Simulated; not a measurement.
Input file:

```yaml
crystal:
  periodic: [false, false, false]
  atoms:
    - {symbol: Al, position_ang: [-1.894176, 0.025233, 0.000000]}
    - {symbol: H, position_ang: [-2.687099, 1.398618, 0.000000]}
    - {symbol: H, position_ang: [-2.687100, -1.348151, 0.000000]}
    - {symbol: H, position_ang: [-0.193176, 0.025233, 0.000000]}
    - {symbol: Si, position_ang: [1.935824, 0.025233, 0.000000]}
    - {symbol: H, position_ang: [2.332258, -1.454280, 0.000000]}
basis:
  gaussian: {orbitals: 6-31G, fitting: {mean_field: def2-universal-jkfit}}
magnetization: {spin_polarized: false, initial_magnetization: 1}
correlation: {method: fic_mrcisd_q_relaxed, electrons: outside_noble_gas, active_space: {window: {electrons: 3, orbitals: 2}, states: [{multiplicity: 2, weights: [1, 0.5, 0.5]}], root: 2}}
scf: {lower_state_search: light}
```

```sh
$ dft run in.yaml --threads 1 --pin off --events-out ev --progress --plain --max-ram 2393MiB
```

Log:

```
328 factors; integrals over basis functions are off by at most 9.7e-2 eV
mean field evaluation 1: about -14502.3911 eV, gradient 8.9e0 eV
mean field evaluation 2: about -14503.0887 eV, gradient 2.6e0 eV
mean field evaluation 4: about -14503.1588 eV, gradient 9.6e-2 eV
mean field evaluation 8: about -14502.2912 eV, gradient 5.5e-1 eV
mean field evaluation 16: about -14502.7054 eV, gradient 1.7e0 eV
mean field -14503.15891051 eV, -532.9812593669 hartree, gradient 2.7e-6 eV, S^2 0.750000; 6 other end points of the search recorded, 0 dependent functions left out
reference -14503.15891051 eV, -532.9812593669 hartree; 16, 15 occupied and 18, 19 virtual orbitals, 328 factors
Error: 3 states are sought, and the space of determinants holds 2 states of this symmetry and spin
```

The run gave no result to rely on (stopped by an error).

Ran on 1 thread of Arm Neoverse V1, shared host: 0.36 s wall, 0.07 GiB peak host memory.
